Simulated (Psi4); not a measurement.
**C2H3F2 (SMILES [CH2]C(F)F) at UTPSS/def2-SVPD**

Aim: the vertical doublet–quartet gap of C2H3F2 at UTPSS/def2-SVPD, from 2 runs. 

Program for the calculation: Psi4 1.11.

3 further runs of the same task are left out: 3 set aside as unsound or not needed.

## (1) Starting point

C2H3F2: 7 atoms, total charge 0, spin state doublet. As SMILES, `[CH2]C(F)F`. The coordinates come from a PBE0-D4/def2-TZVP relaxation. This is one conformer, not always the lowest.

Bond lengths: C1–C2 1.473 Å, C2–F3 1.362 Å, C2–F4 1.361 Å, C1–H5 1.081 Å, C1–H6 1.081 Å, C2–H7 1.100 Å. Angles: C1–C2–F3 110.7°, C1–C2–F4 110.7°, F3–C2–F4 107.7°, C1–C2–H7 113.7°, F3–C2–H7 106.8°, F4–C2–H7 106.9°, C2–C1–H5 119.5°, C2–C1–H6 119.4°, H5–C1–H6 120.7°.

## (2) Energy and gradient at UTPSS/def2-SVPD

The input, job.inp:

```
memory 1600 mb

molecule {
  0 2
  C
  C 1 1.473422
  F 2 1.361755 1 110.69043
  F 2 1.361048 3 107.7248 1 -121.1503
  H 1 1.080507 2 119.46447 4 -32.2473
  H 1 1.080504 5 120.73329 2 172.51248
  H 2 1.099872 4 106.89025 3 114.49463
  symmetry c1
}

set basis def2-SVPD
set reference uks
set puream true
set e_convergence 1e-09
set d_convergence 1e-08
set scf_type pk
set dft_radial_points 99
set dft_spherical_points 590
set maxiter 100

result, w = gradient('tpss', return_wfn=True)
oeprop(w, 'DIPOLE', 'MAYER_INDICES', 'WIBERG_LOWDIN_INDICES')
```

Run with:

```console
psi4 job.inp job.out -n 1
```

job.out:

```text
[...]
  Running in c1 symmetry.
[...]
  Nuclear repulsion =  124.039883090194010
[...]
  Multiplicity = 2
[...]
  Nalpha       = 17
  Nbeta        = 16
[...]
    Number of basis functions: 110
[...]
   @UKS iter   1:  -277.32291151504086   -2.08851e-01   5.01081e-03 DIIS/ADIIS
[...]
   @UKS iter  13:  -277.47222483129946   -2.89901e-12   6.19004e-09 DIIS
[...]
   @S^2 Observed:                7.548193419E-01
[...]
    Orbital Energies [Eh]
    ---------------------
    Alpha Occupied:
       1A    -24.438018     2A    -24.437772     3A    -10.169732
       4A    -10.042662     5A     -1.165635     6A     -1.107365
       7A     -0.719720     8A     -0.595225     9A     -0.509102
      10A     -0.505957    11A     -0.469148    12A     -0.415527
      13A     -0.372457    14A     -0.367200    15A     -0.349230
      16A     -0.310860    17A     -0.226894
    Alpha Virtual:
      18A      0.014623    19A      0.037766    20A      0.049850
      21A      0.074009    22A      0.080740    23A      0.108956
      24A      0.116960    25A      0.129811    26A      0.150821
[...]
  @UKS Final Energy:  -277.47222483129946
   => Energetics <=
    Nuclear Repulsion Energy =            124.0398830901940102
    One-Electron Energy =                -628.4382364404020791
    Two-Electron Energy =                 259.7826797059814226
    DFT Exchange-Correlation Energy =     -32.8565511870727960
    Empirical Dispersion Energy =           0.0000000000000000
    VV10 Nonlocal Energy =                  0.0000000000000000
    Total Energy =                       -277.4722248312994566
[...]
  -Total Gradient:
     Atom            X                  Y                   Z
    ------   -----------------  -----------------  -----------------
       1       -0.000555906362     0.000268577334     0.001581297206
       2        0.008709591773    -0.005218643501     0.006172209789
       3        0.000532061419     0.016876614375    -0.006508031664
       4       -0.014382449923    -0.008692660715    -0.006469633570
       5       -0.003415461582    -0.006003296429     0.004311115047
       6        0.003961195763     0.005732180531     0.004319359681
       7        0.005131910219    -0.002951998946    -0.003417443270
[...]
 Multipole Moments:
 ------------------------------------------------------------------------------------
     Multipole            Electronic (a.u.)      Nuclear  (a.u.)        Total (a.u.)
 ------------------------------------------------------------------------------------
 L = 1.  Multiply by 2.5417464519 to convert [e a0] to [Debye]
 Dipole X            :          1.6922861           -2.2447109           -0.5524248
 Dipole Y            :         -0.9900151            1.3154864            0.3254713
 Dipole Z            :          3.6066078           -4.2077362           -0.6011284
 Magnitude           :                                                    0.8788971
[...]
```

It took 2.8 min on 1 thread of Intel Xeon Platinum 8375C at 2.90GHz (Ice Lake), shared host; peak memory 0.54 GiB.

## (3) The quartet: the energy at UTPSS/def2-SVPD

The input, input.json:

```json
{
 "schema_name": "qcschema_input",
 "schema_version": 1,
 "molecule": {
  "schema_name": "qcschema_molecule",
  "schema_version": 2,
  "symbols": ["C", "C", "F", "F", "H", "H", "H"],
  "geometry": [-0.88439183, 1.40425548, -0.04743213, 0.65913647, -0.91292669, -0.0179524, 0.94467409, -1.78465735, 2.38634615, -0.46449468, -2.77109439, -1.39631863, -1.9981964, 1.84815215, -1.70018659, -0.71053702, 2.74331542, 1.4841909, 2.56946061, -0.65554599, -0.79538573],
  "molecular_charge": 0,
  "molecular_multiplicity": 4,
  "fix_symmetry": "c1"
 },
 "driver": "energy",
 "model": {
  "method": "tpss",
  "basis": "def2-SVPD"
 },
 "keywords": {
  "reference": "uks",
  "puream": true,
  "e_convergence": 1e-09,
  "d_convergence": 1e-08,
  "scf_type": "pk",
  "dft_radial_points": 99,
  "dft_spherical_points": 590,
  "maxiter": 100,
  "scf_properties": ["LOWDIN_CHARGES", "MAYER_INDICES", "MULLIKEN_CHARGES"]
 }
}
```

Run with:

```console
psi4 --qcschema input.json -n 1 --memory 1600MB
```

stdout:

```text
[...]
  Running in c1 symmetry.
[...]
  Nuclear repulsion =  124.039882199504106
[...]
  Multiplicity = 4
[...]
  Nalpha       = 18
  Nbeta        = 15
[...]
    Number of basis functions: 110
[...]
   @UKS iter   1:  -276.94364553097483    1.70415e-01   5.03455e-03 DIIS/ADIIS
[...]
   @UKS iter  19:  -277.13881088575721   -3.75167e-12   9.17733e-09 DIIS
[...]
   @S^2 Observed:                3.756098775E+00
[...]
    Orbital Energies [Eh]
    ---------------------
    Alpha Occupied:
       1A    -24.565926     2A    -24.565134     3A    -10.253510
       4A    -10.120498     5A     -1.277410     6A     -1.221060
       7A     -0.809913     8A     -0.686262     9A     -0.613205
      10A     -0.606103    11A     -0.557105    12A     -0.505638
      13A     -0.472383    14A     -0.470776    15A     -0.445897
      16A     -0.427266    17A     -0.291909    18A     -0.033276
    Alpha Virtual:
      19A     -0.019675    20A     -0.000994    21A      0.022698
      22A      0.045102    23A      0.060971    24A      0.073879
      25A      0.088648    26A      0.092794    27A      0.115078
[...]
  @UKS Final Energy:  -277.13881088575721
   => Energetics <=
    Nuclear Repulsion Energy =            124.0398821995041061
    One-Electron Energy =                -625.2322030891408531
    Two-Electron Energy =                 256.6890386419219681
    DFT Exchange-Correlation Energy =     -32.6355286380424445
    Empirical Dispersion Energy =           0.0000000000000000
    VV10 Nonlocal Energy =                  0.0000000000000000
    Total Energy =                       -277.1388108857572092
[...]
 Multipole Moments:
 ------------------------------------------------------------------------------------
     Multipole            Electronic (a.u.)      Nuclear  (a.u.)        Total (a.u.)
 ------------------------------------------------------------------------------------
 L = 1.  Multiply by 2.5417464519 to convert [e a0] to [Debye]
 Dipole X            :         -0.8355798           -0.3561051           -1.1916848
 Dipole Y            :         -4.3108311            4.8045733            0.4937422
 Dipole Z            :          1.8499084           -1.1240720            0.7258364
 Magnitude           :                                                    1.4801124
[...]
  Mulliken Charges: (a.u.)
   Center  Symbol    Alpha    Beta     Spin     Total
       1     C     3.83364  2.25438  1.57926 -0.08802
       2     C     4.23740  2.31416  1.92324 -0.55157
       3     F     4.48970  4.50276 -0.01306  0.00754
       4     F     4.31091  4.47440 -0.16348  0.21469
       5     H     0.38024  0.57459 -0.19435  0.04517
       6     H     0.43430  0.56191 -0.12762  0.00379
       7     H     0.31381  0.31779 -0.00399  0.36840
   Total alpha = 18.00000, Total beta = 15.00000, Total charge =  0.00000
  Lowdin Charges: (a.u.)
[...]
```

The result, in JSON:

```text
{
 "driver": "energy",
 "model": {
  "method": "tpss",
  "basis": "def2-SVPD"
 },
 "success": true,
 "return_result": -277.1388108857572,
 "properties": {
  "calcinfo_nbasis": 110,
  "calcinfo_nmo": 110,
  "calcinfo_nalpha": 18,
  "calcinfo_nbeta": 15,
  "calcinfo_natom": 7,
  "nuclear_repulsion_energy": 124.0398821995041,
  "return_energy": -277.1388108857572,
  "scf_one_electron_energy": -625.2322030891409,
  "scf_two_electron_energy": 256.68903864192197,
  "scf_xc_energy": -32.635528638042445,
  "scf_dipole_moment": [-1.1916848410523828, 0.49374218202272946, 0.7258364055803435],
  "scf_total_energy": -277.1388108857572,
  "scf_iterations": 19
 }
}
```

It took 3.1 min on 1 thread of Intel Xeon Platinum 8375C at 2.90GHz (Ice Lake), shared host; peak memory 0.54 GiB.

## (4) Outcome

Level: UTPSS/def2-SVPD.

```
                                        quantity          value
                           doublet: total energy  -277.47222 Eh
                          doublet: dipole moment         2.23 D
     doublet: HOMO energy (highest over α and β)       -6.17 eV
      doublet: LUMO energy (lowest over α and β)       -3.33 eV
                                   doublet: ⟨S²⟩          0.755
               doublet: largest force on an atom     0.931 eV/Å
                           quartet: total energy  -277.13881 Eh
                          quartet: dipole moment         3.76 D
     quartet: HOMO energy (highest over α and β)       -0.91 eV
                                   quartet: ⟨S²⟩          3.756
vertical energy of the quartet above the doublet       9.073 eV
```

**Reading.** At this shape the quartet lies 9.07 eV (875 kJ/mol) above the doublet. The largest force (doublet) is 0.93 eV/Å: the shape isn't a stationary point for this species at this level. Mulliken charges (quartet) run from -0.55 on C2 to +0.37 on H7; in a basis this large or diffuse they mean little.
